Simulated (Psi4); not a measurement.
# BNH3 (SMILES B[NH]) at UHF/pcseg-0 (DKH2, density fitting)

Aim: the vertical ionisation energy of BNH3 at UHF/pcseg-0 (DKH2, density fitting), from 2 runs. 

The calculation is run with Psi4 1.11.

3 further runs of the same task are left out: 3 set aside as unsound or not needed.

**1. The structure to begin with**

The species is BNH3 (5 atoms), meant as a doublet with charge 0. As SMILES, `B[NH]`. The coordinates come from a PBE0-D4/def2-TZVP relaxation.

Bond lengths: B1–N2 1.329 Å, B1–H3 1.210 Å, B1–H4 1.204 Å, N2–H5 0.999 Å. Angles: B1–N2–H5 163.9°, N2–B1–H3 118.8°, N2–B1–H4 121.2°, H3–B1–H4 119.9°.

**2. Energy and one-electron properties at UHF/pcseg-0 (DKH2, density fitting)**

bh3n.dat reads:

```
memory 1600 MB

molecule m {
  0 2
  B     -0.310800    -0.370100    -0.091600
  N      0.531200     0.655200    -0.019800
  H     -0.414800    -1.107400     0.862500
  H     -0.964100    -0.573100    -1.081900
  H      1.208400     1.321700     0.289300
  units angstrom
  no_reorient
  no_com
}

set globals {
  basis        pcseg-0
  reference    uhf
  relativistic dkh
  dkh_order    2
}

energy_value, wavefunction = energy("scf", return_wfn=True)
oeprop(wavefunction, "MBIS_CHARGES", "LOWDIN_CHARGES", "MULLIKEN_CHARGES", "QUADRUPOLE", title="SCF")
print_variables()
```

The run is started by

```sh
$ psi4 -n 1 bh3n.dat bh3n.out
```

bh3n.out:

```text
[...]
  Running in c1 symmetry.
[...]
  Nuclear repulsion =   27.148135806541628
[...]
  Multiplicity = 2
[...]
  Nalpha       = 8
  Nbeta        = 7
[...]
    Number of basis functions: 24
[...]
   @DF-UHF iter   1:   -80.56134866188174   -8.00745e-01   1.30669e-02 DIIS/ADIIS
[...]
   @DF-UHF iter  12:   -80.65081636405324   -5.01591e-09   4.92491e-07 DIIS
[...]
   @S^2 Observed:                7.758595946E-01
[...]
    Orbital Energies [Eh]
    ---------------------
    Alpha Occupied:
       1A    -15.610917     2A     -7.603880     3A     -1.188800
       4A     -0.777290     5A     -0.608402     6A     -0.586065
       7A     -0.490272     8A     -0.425018
    Alpha Virtual:
       9A      0.163834    10A      0.201660    11A      0.294887
      12A      0.317942    13A      0.367258    14A      0.455450
      15A      0.633561    16A      0.734063    17A      0.766927
      18A      1.075720    19A      1.091936    20A      1.215052
      21A      1.308559    22A      1.448011    23A      1.527259
      24A      1.900299
[...]
  @DF-UHF Final Energy:   -80.65081636405324
   => Energetics <=
    Nuclear Repulsion Energy =             27.1481358065416281
    One-Electron Energy =                -161.8140456233030022
    Two-Electron Energy =                  54.0150934527081290
    Total Energy =                        -80.6508163640532416
  UHF NO Occupations:
  HONO-2 :    6  A 1.9970233
  HONO-1 :    7  A 1.9932936
[...]
 Multipole Moments:
 ------------------------------------------------------------------------------------
     Multipole            Electronic (a.u.)      Nuclear  (a.u.)        Total (a.u.)
 ------------------------------------------------------------------------------------
 L = 1.  Multiply by 2.5417464519 to convert [e a0] to [Debye]
 Dipole X            :         -3.2848767            3.7679249            0.4830482
 Dipole Y            :         -3.9924492            4.4920680            0.4996188
 Dipole Z            :          1.1781861           -0.9953188            0.1828674
 Magnitude           :                                                    0.7186063
 L = 2.  Multiply by 1.3450342976 to convert [e a0^2] to [Debye ang]
 Quadrupole XX       :        -27.1874088           17.9266586           -9.2607502
 Quadrupole XY       :        -18.7500211           20.0709863            1.3209652
[...]
  Mulliken Charges: (a.u.)
   Center  Symbol    Alpha    Beta     Spin     Total
       1     B     2.12525  2.52022 -0.39498  0.35453
       2     N     4.39977  3.23878  1.16099 -0.63856
       3     H     0.60926  0.44294  0.16632 -0.05220
       4     H     0.59246  0.45455  0.13791 -0.04701
       5     H     0.27326  0.34350 -0.07024  0.38323
   Total alpha =  8.00000, Total beta =  7.00000, Total charge =  0.00000
  Lowdin Charges: (a.u.)
   Center  Symbol    Alpha    Beta     Spin     Total
       1     B     2.38424  2.60480 -0.22056  0.01097
[...]
```

It took 3.9 s on 1 thread of Intel Xeon Platinum 8488C (Sapphire Rapids), shared host; peak memory 0.21 GiB.

Atomic charges (e):

```tsv
atom	Löwdin	MBIS	Mulliken
B1	+0.011	+0.664	+0.355
N2	-0.222	-0.671	-0.639
H3	-0.024	-0.207	-0.052
H4	-0.022	-0.203	-0.047
H5	+0.257	+0.417	+0.383
```

**3. The singlet cation, same level**

run.py reads:

```python
import psi4

psi4.set_memory('1600 MB')
psi4.set_num_threads(1)
psi4.set_output_file('output.dat', False)

m = psi4.geometry("""
1 1
B     -0.310800    -0.370100    -0.091600
N      0.531200     0.655200    -0.019800
H     -0.414800    -1.107400     0.862500
H     -0.964100    -0.573100    -1.081900
H      1.208400     1.321700     0.289300
no_reorient
no_com
""")

psi4.set_options({
    'basis': 'pcseg-0',
    'reference': 'uhf',
    'relativistic': 'dkh',
    'dkh_order': 2,
})

energy_value, wavefunction = psi4.energy("hf", return_wfn=True)
psi4.oeprop(wavefunction, "MBIS_CHARGES", "LOWDIN_CHARGES", "MULLIKEN_CHARGES", "QUADRUPOLE")
print(f'total energy {energy_value:.8f} hartree = {energy_value * 27.211386:.5f} eV')
for k, v in sorted(psi4.core.scalar_variables().items()):
    print(f'{k:45s} {v:18.10f}')
```

The run is started by

```sh
$ python run.py
```

output.dat:

```text
[...]
  Running in c1 symmetry.
[...]
  Nuclear repulsion =   27.148135806541628
[...]
  Multiplicity = 1
[...]
  Nalpha       = 7
  Nbeta        = 7
[...]
    Number of basis functions: 24
[...]
   @DF-UHF iter   1:   -80.20232784804450   -4.41724e-01   7.81171e-03 DIIS/ADIIS
[...]
   @DF-UHF iter   9:   -80.26018751348190   -7.62084e-09   6.46088e-07 DIIS
[...]
   @S^2 Observed:                7.105427358E-15
[...]
    Orbital Energies [Eh]
    ---------------------
    Alpha Occupied:
       1A    -16.013281     2A     -7.919657     3A     -1.481893
       4A     -1.116923     5A     -0.871823     6A     -0.825338
       7A     -0.804707
    Alpha Virtual:
       8A     -0.323094     9A     -0.115998    10A     -0.035161
      11A      0.049312    12A      0.071859    13A      0.138706
      14A      0.198148    15A      0.360796    16A      0.446334
      17A      0.472473    18A      0.791292    19A      0.808446
      20A      0.919260    21A      0.977642    22A      1.109242
      23A      1.259219    24A      1.578308
[...]
  @DF-UHF Final Energy:   -80.26018751348190
   => Energetics <=
    Nuclear Repulsion Energy =             27.1481358065416281
    One-Electron Energy =                -156.7493980962862850
    Two-Electron Energy =                  49.3410747762627580
    Total Energy =                        -80.2601875134818954
  UHF NO Occupations:
  HONO-2 :    5  A 2.0000000
  HONO-1 :    6  A 2.0000000
[...]
 Multipole Moments:
 ------------------------------------------------------------------------------------
     Multipole            Electronic (a.u.)      Nuclear  (a.u.)        Total (a.u.)
 ------------------------------------------------------------------------------------
 L = 1.  Multiply by 2.5417464519 to convert [e a0] to [Debye]
 Dipole X            :         -3.3093378            3.7679249            0.4585871
 Dipole Y            :         -4.0368098            4.4920680            0.4552582
 Dipole Z            :          1.1013096           -0.9953188            0.1059909
 Magnitude           :                                                    0.6548253
 L = 2.  Multiply by 1.3450342976 to convert [e a0^2] to [Debye ang]
 Quadrupole XX       :        -23.8795472           17.9266586           -5.9528885
 Quadrupole XY       :        -16.7835861           20.0709863            3.2874002
[...]
  Mulliken Charges: (a.u.)
   Center  Symbol    Alpha    Beta     Spin     Total
       1     B     2.35128  2.35128  0.00000  0.29744
       2     N     3.63382  3.63382  0.00000 -0.26763
       3     H     0.38030  0.38030  0.00000  0.23940
       4     H     0.38803  0.38803  0.00000  0.22395
       5     H     0.24658  0.24658  0.00000  0.50684
   Total alpha =  7.00000, Total beta =  7.00000, Total charge =  1.00000
  Lowdin Charges: (a.u.)
   Center  Symbol    Alpha    Beta     Spin     Total
       1     B     2.44341  2.44341  0.00000  0.11318
[...]
```

Standard output:

```text
total energy -80.26018751 hartree = -2183.99094 eV
CURRENT ENERGY                                    -80.2601875135
CURRENT REFERENCE ENERGY                          -80.2601875135
DD SOLVATION ENERGY                                 0.0000000000
HF KINETIC ENERGY                                  80.1762981532
HF POTENTIAL ENERGY                              -160.4364856666
HF TOTAL ENERGY                                   -80.2601875135
HF VIRIAL RATIO                                     2.0010463112
NUCLEAR REPULSION ENERGY                           27.1481358065
ONE-ELECTRON ENERGY                              -156.7493980963
PCM POLARIZATION ENERGY                             0.0000000000
PE ENERGY                                           0.0000000000
SCF ITERATION ENERGY                              -80.2601875135
SCF ITERATIONS                                      9.0000000000
SCF TOTAL ENERGY                                  -80.2601875135
TWO-ELECTRON ENERGY                                49.3410747763
```

It took 3.3 s on 1 thread of Intel Xeon Platinum 8488C (Sapphire Rapids), shared host; peak memory 0.21 GiB.

Atomic charges (e):

```tsv
atom	Löwdin	MBIS	Mulliken
B1	+0.113	+0.510	+0.297
N2	+0.191	-0.164	-0.268
H3	+0.187	+0.102	+0.239
H4	+0.164	+0.071	+0.224
H5	+0.345	+0.482	+0.507
```

**4. Summary of results**

Level: UHF/pcseg-0 (DKH2, density fitting).

| quantity | value |
| --- | --- |
| doublet BNH3: total energy | -80.65082 Eh |
| doublet BNH3: dipole moment | 1.83 D |
| doublet BNH3: HOMO energy (highest over α and β) | -11.57 eV |
| doublet BNH3: LUMO energy (lowest over α and β) | 2.58 eV |
| doublet BNH3: ⟨S²⟩ | 0.776 |
| singlet cation: total energy | -80.26019 Eh |
| singlet cation: HOMO energy | -21.90 eV |
| singlet cation: LUMO energy | -8.79 eV |
| singlet cation: HOMO–LUMO gap | 13.11 eV |
| vertical ionisation energy (to the singlet cation) | 10.630 eV |

**Reading.** The vertical ionisation energy comes to 10.63 eV (1026 kJ/mol). Only the singlet of the ionised species was computed; a triplet could lie lower. Mulliken charges (doublet BNH3) run from -0.64 on N2 to +0.38 on H5. Mulliken charges (singlet cation) run from -0.27 on N2 to +0.51 on H5.
